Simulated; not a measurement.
# CHF3: levels of theory, part 2 of 2

The task, for CHF3: compare levels of theory; the runs are harmonic vibrations, relaxing the atoms, batch in weak fields and batch of displaced points.

DFT r2SCAN, Gaussian basis def2-TZVPP, and further levels as typed in the inputs. The steps go on from the part before.

## (8) Harmonic vibrations

It takes the final geometry of step 7.

input.yaml

```yaml
crystal:
  periodic: [false, false, false]
  atoms:
    - { symbol: F, position_ang: [-1.06005932, -0.64595172, -0.42344417] }
    - { symbol: C, position_ang: [0.00024328, -0.00218753, 0.06010093] }
    - { symbol: F, position_ang: [1.09997173, -0.570944, -0.42940038] }
    - { symbol: F, position_ang: [-0.04477649, 1.26096214, -0.35813803] }
    - { symbol: H, position_ang: [0.00463079, -0.0418789, 1.15088164] }
basis:
  gaussian: { orbitals: def2-TZVPP }
hamiltonian:
  xc: pbe0
phonons: {}
```

Command:

```sh
$ dft run input.yaml --threads 4 --pin off --max-ram 14336MiB --backend cpu --events-out ev --progress --plain --runs-dir out
```

What it wrote (excerpt; [...] marks lines left out):

```text
Warning: RAYON_NUM_THREADS=4 ignored (pool sized by the plan → 4); use --threads N
[...]
Functional definition: PBE0
[...]
707 factors; their error is unknown
[...]
mean field -9199.24881799 eV, -338.0661585864 hartree, gradient 1.4e-5 eV, S^2 0.000000; 0 other end points of the search recorded, 0 dependent functions left out
[...]
reference -9199.24883266 eV, -338.0661591254 hartree; 17, 17 occupied and 121, 121 virtual orbitals, 707 factors
[...]
707 factors; their error is unknown
mean field -9199.24870309 eV, -338.0661543638 hartree, gradient 9.2e-7 eV, S^2 0.000000; 0 other end points of the search recorded, 0 dependent functions left out
[...]
reference -9199.24871776 eV, -338.0661549028 hartree; 17, 17 occupied and 121, 121 virtual orbitals, 707 factors
[...]
707 factors; their error is unknown
[...]
707 factors; their error is unknown
mean field -9199.24875517 eV, -338.0661562778 hartree, gradient 9.6e-7 eV, S^2 0.000000; 0 other end points of the search recorded, 0 dependent functions left out
[...]
reference -9199.24876983 eV, -338.0661568165 hartree; 17, 17 occupied and 121, 121 virtual orbitals, 707 factors
Total energy: -9199.24883266 eV, -338.0661591254 hartree
Atom 0 at    -1.060059    -0.645952    -0.423444 Å, force    -0.000101    -0.000062    -0.000023 eV/Å
Atom 1 at     0.000243    -0.002188     0.060101 Å, force     0.000086     0.000055    -0.000035 eV/Å
Atom 2 at     1.099972    -0.570944    -0.429400 Å, force    -0.000024     0.000057     0.000014 eV/Å
Atom 3 at    -0.044776     1.260962    -0.358138 Å, force     0.000041    -0.000047     0.000010 eV/Å
Atom 4 at     0.004631    -0.041879     1.150882 Å, force    -0.000003    -0.000003     0.000034 eV/Å
Dipole moment:     0.001300    -0.011779     0.323681 e Å
Vibrations: 510.31 510.32 707.50 1159.09 1180.07 1180.13 1397.20 1397.26 3132.28 cm⁻¹, zero-point energy 0.692710 eV
```

Wall time 18 s (4 threads of Intel Xeon Platinum 8375C at 2.90GHz (Ice Lake), shared host); peak memory 0.23 GiB.

Harmonic frequencies from the force constants, with rigid motions projected out (i: imaginary):

```csv
mode,cm⁻¹,IR (km/mol)
1,510,2.2
2,510,2.2
3,708,13.6
4,1159,101.2
5,1180,289.7
6,1180,289.7
7,1397,53.3
8,1397,53.3
9,3133,36.2
```

## (9) Batch of displaced points

It takes final geometries of earlier steps.

input.yaml

```yaml
basis:
  gaussian: { orbitals: def2-TZVPP }
hamiltonian:
  xc: pbe0
batch:
  members: [po.yaml, p0_1.yaml, p0_m1.yaml, p0_2.yaml, p0_m2.yaml, p1_1.yaml, ...]
output:
  forces: true
scf:
  lower_state_search: "off"
# p0_1.yaml, one of 181 members:
crystal:
  periodic: [false, false, false]
  atoms:
    - { symbol: F, position_ang: [-1.05296535, -0.64147308, -0.42461827] }
    - { symbol: C, position_ang: [0.00476189, 0.00063284, 0.06018528] }
    - { symbol: F, position_ang: [1.09919713, -0.5813317, -0.42912094] }
    - { symbol: F, position_ang: [-0.05443316, 1.26478816, -0.35730567] }
    - { symbol: H, position_ang: [0.01373955, -0.0361935, 1.15105174] }
```

Command:

```sh
$ dft run input.yaml --threads 4 --pin off --max-ram 14336MiB --backend cpu --events-out ev --progress --plain --runs-dir out
```

What it wrote (excerpt; [...] marks lines left out):

```text
Warning: RAYON_NUM_THREADS=4 ignored (pool sized by the plan → 4); use --threads N
[...]
[... 1 set-up line as earlier in the session ...]
[...]
Member 175: Atom 1 at    -0.002831     0.002809     0.057725 Å, force     0.278633    -0.487271     1.016096 eV/Å
Member 175: Atom 2 at     1.100152    -0.571413    -0.428660 Å, force    -0.030802     0.067825    -0.105460 eV/Å
Member 175: Atom 3 at    -0.044461     1.260658    -0.358878 Å, force    -0.041638     0.045111     0.082952 eV/Å
Member 175: Atom 4 at     0.025936    -0.076862     1.179251 Å, force    -0.169646     0.299596    -0.986211 eV/Å
Member 175: Dipole moment:    -0.004222    -0.002675     0.317514 e Å
Member 175: Checks for a lower state left out: stability, starts, cluster_reference, orbital_swaps, neighbouring_geometries, increment
Member 176: Total energy: -9199.22452572 eV, -338.0652658617 hartree
[...]
Member 179: Dipole moment:    -0.007617    -0.017091     0.317005 e Å
Member 179: Checks for a lower state left out: stability, starts, cluster_reference, orbital_swaps, neighbouring_geometries, increment
Member 180: Total energy: -9199.22452419 eV, -338.0652658057 hartree
Member 180: Atom 0 at    -1.060411    -0.646205    -0.422579 Å, force     0.053230     0.038033    -0.122624 eV/Å
Member 180: Atom 1 at     0.005141     0.000969     0.057626 Å, force    -0.438172    -0.313698     1.025350 eV/Å
Member 180: Atom 2 at     1.099550    -0.571308    -0.429825 Å, force     0.054288     0.049529     0.044872 eV/Å
Member 180: Atom 3 at    -0.045303     1.260766    -0.358557 Å, force     0.069866     0.024601     0.043902 eV/Å
Member 180: Atom 4 at    -0.029178    -0.064136     1.179935 Å, force     0.260788     0.201535    -0.991500 eV/Å
Member 180: Dipole moment:     0.010097    -0.006035     0.317333 e Å
Member 180: Checks for a lower state left out: stability, starts, cluster_reference, orbital_swaps, neighbouring_geometries, increment
```

It took 1.7 min on 4 threads of Intel Xeon Platinum 8375C at 2.90GHz (Ice Lake), shared host; peak memory 0.68 GiB.

## (10) Relaxing the atoms: wB97X-V, Gaussian basis def2-TZVPP

input.yaml

```yaml
relax:
  f_tol: 0.001
  max_steps: 200
crystal:
  periodic: [false, false, false]
  atoms:
    - { symbol: F, position_ang: [-1.07069, -0.65227, -0.43184] }
    - { symbol: C, position_ang: [0.00029, -0.00261, 0.07171] }
    - { symbol: F, position_ang: [1.11097, -0.57651, -0.43786] }
    - { symbol: F, position_ang: [-0.04524, 1.27374, -0.36588] }
    - { symbol: H, position_ang: [0.00468, -0.04235, 1.16387] }
basis:
  gaussian: { orbitals: def2-TZVPP }
hamiltonian:
  xc: { name: wB97X-V }
```

Command:

```sh
$ dft run input.yaml --threads 4 --pin off --max-ram 14336MiB --backend cpu --events-out ev --progress --plain --runs-dir out
```

What it wrote (excerpt; [...] marks lines left out):

```text
Warning: RAYON_NUM_THREADS=4 ignored (pool sized by the plan → 4); use --threads N
[...]
Functional definition: wB97X-V
[...]
      + integral(e_c_pw_opposite_spin*poly(b97_u_opposite, cos0, cos1)) + vv10(b, c)
707 factors; their error is unknown
150 factors; integrals over basis functions are off by at most 1.2e-6 eV
[...]
mean field -9205.12551988 eV, -338.2821233974 hartree, gradient 3.6e-5 eV, S^2 0.000000; 0 other end points of the search recorded, 0 dependent functions left out
[...]
reference -9205.12551887 eV, -338.2821233604 hartree; 17, 17 occupied and 121, 121 virtual orbitals, 707 factors
relax step   1: F+E_penalty+E_count = -9205.12551988 eV  Δ(F+E_penalty+E_count) = +0.000e0 eV  max|allowed force component| = 8.248e-1 eV/Å  Δτ_max = 0.0000 Å  (27 SCF iters, accepted)
[...]
707 factors; their error is unknown
150 factors; integrals over basis functions are off by at most 1.2e-6 eV
[...]
mean field -9205.13878509 eV, -338.2826108850 hartree, gradient 2.6e-5 eV, S^2 0.000000; 1 other end points of the search recorded, 0 dependent functions left out
[...]
reference -9205.13878409 eV, -338.2826108480 hartree; 17, 17 occupied and 121, 121 virtual orbitals, 707 factors
Total energy: -9205.13878409 eV, -338.2826108480 hartree
Atom 0 at    -1.064209    -0.648474    -0.425303 Å, force    -0.000002    -0.000001     0.000011 eV/Å
Atom 1 at     0.000257    -0.002280     0.062571 Å, force     0.000005    -0.000001    -0.000046 eV/Å
Atom 2 at     1.104274    -0.573170    -0.431287 Å, force    -0.000001     0.000000     0.000011 eV/Å
Atom 3 at    -0.044951     1.265905    -0.359741 Å, force    -0.000000     0.000002     0.000011 eV/Å
Atom 4 at     0.004638    -0.041981     1.153759 Å, force    -0.000002     0.000000     0.000015 eV/Å
Dipole moment:     0.001357    -0.012196     0.335025 e Å
```

Run time: 16 s. Hardware: 4 threads of Intel Xeon Platinum 8375C at 2.90GHz (Ice Lake), shared host; peak memory 0.3 GiB.

Step by step:

| step | energy from step 1 (eV) | largest force component (eV/Å) |
| --- | --- | --- |
| 1 | 0.0000 | 0.8248 |
| 2 | -0.0114 | 0.2754 |
| 3 | -0.0133 | 0.0126 |
| 4 | -0.0133 | 0.0033 |
| 5 | -0.0133 | 0.0000 |

Step 1 is the start.

Before: Bond lengths: F1–C2 1.350 Å, C2–F3 1.350 Å, C2–F4 1.350 Å, C2–H5 1.093 Å. Angles: F1–C2–F3 107.9°, F1–C2–F4 107.9°, F1–C2–H5 111.0°, F3–C2–F4 107.9°, F3–C2–H5 111.0°, F4–C2–H5 111.0°.

After: Bond lengths: F1–C2 1.337 Å, C2–F3 1.337 Å, C2–F4 1.337 Å, C2–H5 1.092 Å. Angles: F1–C2–F3 108.4°, F1–C2–F4 108.4°, F1–C2–H5 110.5°, F3–C2–F4 108.4°, F3–C2–H5 110.5°, F4–C2–H5 110.5°.

## (11) Batch in weak fields

It takes final geometries of earlier steps.

input.yaml

```yaml
hamiltonian:
  xc: { name: wB97X-V }
batch:
  members: [f0p.yaml, f0m.yaml, f1p.yaml, f1m.yaml, f2p.yaml, f2m.yaml]
output:
  forces: true
scf:
  lower_state_search: "off"
# f0m.yaml, one of 6 members:
crystal:
  periodic: [false, false, false]
  atoms:
    - { symbol: F, position_ang: [-1.06420863, -0.64847408, -0.42530292] }
    - { symbol: C, position_ang: [0.00025745, -0.00227969, 0.06257146] }
    - { symbol: F, position_ang: [1.10427416, -0.57317012, -0.43128653] }
    - { symbol: F, position_ang: [-0.04495105, 1.26590522, -0.35974114] }
    - { symbol: H, position_ang: [0.00463806, -0.04198133, 1.15375913] }
basis:
  gaussian:
    orbitals: def2-TZVPP
    point_charges:
      - { charge: 2.500062, position_ang: [60.000002, 0.0, 0.0] }
      - { charge: -2.500062, position_ang: [-59.999998, 0.0, 0.0] }
```

Command:

```sh
$ dft run input.yaml --threads 4 --pin off --max-ram 14336MiB --backend cpu --events-out ev --progress --plain --runs-dir out
```

What it wrote (excerpt; [...] marks lines left out):

```text
Warning: RAYON_NUM_THREADS=4 ignored (pool sized by the plan → 4); use --threads N
[...]
[... 1 set-up line as earlier in the session ...]
[...]
      + integral(e_c_pw_opposite_spin*poly(b97_u_opposite, cos0, cos1)) + vv10(b, c)
[...]
      + integral(e_c_pw_opposite_spin*poly(b97_u_opposite, cos0, cos1)) + vv10(b, c)
[...]
      + integral(e_c_pw_opposite_spin*poly(b97_u_opposite, cos0, cos1)) + vv10(b, c)
[...]
      + integral(e_c_pw_opposite_spin*poly(b97_u_opposite, cos0, cos1)) + vv10(b, c)
[...]
      + integral(e_c_pw_opposite_spin*poly(b97_u_opposite, cos0, cos1)) + vv10(b, c)
[...]
      + integral(e_c_pw_opposite_spin*poly(b97_u_opposite, cos0, cos1)) + vv10(b, c)
Member 2: Total energy: -9205.13856984 eV, -338.2826029746 hartree
Member 2: Atom 0 at    -1.064209    -0.648474    -0.425303 Å, force    -0.005416    -0.009339    -0.003044 eV/Å
[...]
Member 5: Atom 4 at     0.004638    -0.041981     1.153759 Å, force     0.000118    -0.000064     0.001794 eV/Å
Member 5: Dipole moment:     0.001352    -0.012209     0.331902 e Å
Member 5: Checks for a lower state left out: stability, starts, cluster_reference, orbital_swaps, neighbouring_geometries, increment
Member 4: Total energy: -9205.14551404 eV, -338.2828581693 hartree
Member 4: Atom 0 at    -1.064209    -0.648474    -0.425303 Å, force    -0.002433    -0.001489    -0.007557 eV/Å
Member 4: Atom 1 at     0.000257    -0.002280     0.062571 Å, force    -0.000448     0.000501     0.023997 eV/Å
Member 4: Atom 2 at     1.104274    -0.573170    -0.431287 Å, force     0.002803    -0.001399    -0.007615 eV/Å
Member 4: Atom 3 at    -0.044951     1.265905    -0.359741 Å, force    -0.000025     0.002312    -0.007112 eV/Å
Member 4: Atom 4 at     0.004638    -0.041981     1.153759 Å, force     0.000102     0.000074    -0.001705 eV/Å
Member 4: Dipole moment:     0.001350    -0.012188     0.338145 e Å
Member 4: Checks for a lower state left out: stability, starts, cluster_reference, orbital_swaps, neighbouring_geometries, increment
```

Run time: 11 s. Hardware: 4 threads of Intel Xeon Platinum 8375C at 2.90GHz (Ice Lake), shared host; peak memory 0.69 GiB.

## (12) Harmonic vibrations

It takes the final geometry of step 11.

input.yaml

```yaml
crystal:
  periodic: [false, false, false]
  atoms:
    - { symbol: F, position_ang: [-1.06420863, -0.64847408, -0.42530292] }
    - { symbol: C, position_ang: [0.00025745, -0.00227969, 0.06257146] }
    - { symbol: F, position_ang: [1.10427416, -0.57317012, -0.43128653] }
    - { symbol: F, position_ang: [-0.04495105, 1.26590522, -0.35974114] }
    - { symbol: H, position_ang: [0.00463806, -0.04198133, 1.15375913] }
basis:
  gaussian: { orbitals: def2-TZVPP }
hamiltonian:
  xc: { name: wB97X-V }
phonons: {}
```

Command:

```sh
$ dft run input.yaml --threads 4 --pin off --max-ram 14336MiB --backend cpu --events-out ev --progress --plain --runs-dir out
```

What it wrote (excerpt; [...] marks lines left out):

```text
Warning: RAYON_NUM_THREADS=4 ignored (pool sized by the plan → 4); use --threads N
[...]
[... 1 set-up line as earlier in the session ...]
[...]
      + integral(e_c_pw_opposite_spin*poly(b97_u_opposite, cos0, cos1)) + vv10(b, c)
707 factors; their error is unknown
150 factors; integrals over basis functions are off by at most 1.2e-6 eV
[...]
mean field -9205.13878509 eV, -338.2826108850 hartree, gradient 3.9e-5 eV, S^2 0.000000; 0 other end points of the search recorded, 0 dependent functions left out
[...]
reference -9205.13878409 eV, -338.2826108480 hartree; 17, 17 occupied and 121, 121 virtual orbitals, 707 factors
[...]
707 factors; their error is unknown
150 factors; integrals over basis functions are off by at most 1.2e-6 eV
[...]
mean field -9205.13869535 eV, -338.2826075872 hartree, gradient 1.6e-6 eV, S^2 0.000000; 0 other end points of the search recorded, 0 dependent functions left out
[...]
707 factors; their error is unknown
150 factors; integrals over basis functions are off by at most 1.2e-6 eV
mean field -9205.13872211 eV, -338.2826085705 hartree, gradient 1.6e-6 eV, S^2 0.000000; 0 other end points of the search recorded, 0 dependent functions left out
[...]
reference -9205.13872111 eV, -338.2826085335 hartree; 17, 17 occupied and 121, 121 virtual orbitals, 707 factors
Total energy: -9205.13878409 eV, -338.2826108480 hartree
Atom 0 at    -1.064209    -0.648474    -0.425303 Å, force    -0.000002    -0.000001     0.000013 eV/Å
Atom 1 at     0.000257    -0.002280     0.062571 Å, force     0.000007    -0.000002    -0.000053 eV/Å
Atom 2 at     1.104274    -0.573170    -0.431287 Å, force    -0.000002     0.000001     0.000013 eV/Å
Atom 3 at    -0.044951     1.265905    -0.359741 Å, force    -0.000001     0.000002     0.000013 eV/Å
Atom 4 at     0.004638    -0.041981     1.153759 Å, force    -0.000002     0.000000     0.000015 eV/Å
Dipole moment:     0.001357    -0.012196     0.335025 e Å
Vibrations: 507.30 507.31 702.67 1155.27 1177.73 1177.75 1398.92 1398.94 3147.78 cm⁻¹, zero-point energy 0.692679 eV
```

It took 34 s on 4 threads of Intel Xeon Platinum 8375C at 2.90GHz (Ice Lake), shared host; peak memory 0.29 GiB.

Harmonic frequencies from the force constants, with rigid motions projected out (i: imaginary):

```csv
mode,cm⁻¹,IR (km/mol)
1,507,2.5
2,507,2.5
3,703,14.1
4,1156,102.1
5,1178,289.2
6,1178,289.2
7,1399,56.8
8,1399,56.8
9,3148,32.8
```

## (13) Results

What follows sums up all 2 parts.

```
step                               level  energy above the lowest (eV)  charge  2S+1 typed  ⟨S²⟩  dipole (D)     time
   2   r2SCAN, Gaussian basis def2-TZVPP                           n/a       0           1  0.00        1.54     18 s
   3    B3LYP, Gaussian basis def2-TZVPP                         0.000       0           1  0.00        1.60    7.7 s
   5    B3LYP, Gaussian basis def2-TZVPP                         0.000       0           1  0.00        1.60     16 s
   6     PBE0, Gaussian basis def2-TZVPP                         0.000       0           1  0.00        1.56    7.3 s
   8     PBE0, Gaussian basis def2-TZVPP                         0.000       0           1  0.00        1.56     18 s
   9     PBE0, Gaussian basis def2-TZVPP                         0.000       0           1  0.00        1.56  1.7 min
  10  wB97X-V, Gaussian basis def2-TZVPP                         0.000       0           1  0.00        1.61     16 s
  12  wB97X-V, Gaussian basis def2-TZVPP                         0.000       0           1  0.00        1.61     34 s
```

Energies compare only among runs of one formula, size, charge, level and basis; each such set counts from its lowest member.

```
                      quantity             value
 harmonic frequencies (step 2)  503 to 3105 cm⁻¹
    zero-point energy (step 2)          0.680 eV
  mean polarisability (step 4)           2.41 Å³
 harmonic frequencies (step 5)  501 to 3124 cm⁻¹
    zero-point energy (step 5)          0.682 eV
  mean polarisability (step 7)           2.38 Å³
 harmonic frequencies (step 8)  510 to 3133 cm⁻¹
    zero-point energy (step 8)          0.693 eV
 mean polarisability (step 11)           2.39 Å³
harmonic frequencies (step 12)  507 to 3148 cm⁻¹
   zero-point energy (step 12)          0.693 eV
```

In step 2 all modes are real: a minimum. In step 5 all modes are real: a minimum. In step 8 all modes are real: a minimum. In step 12 all modes are real: a minimum.
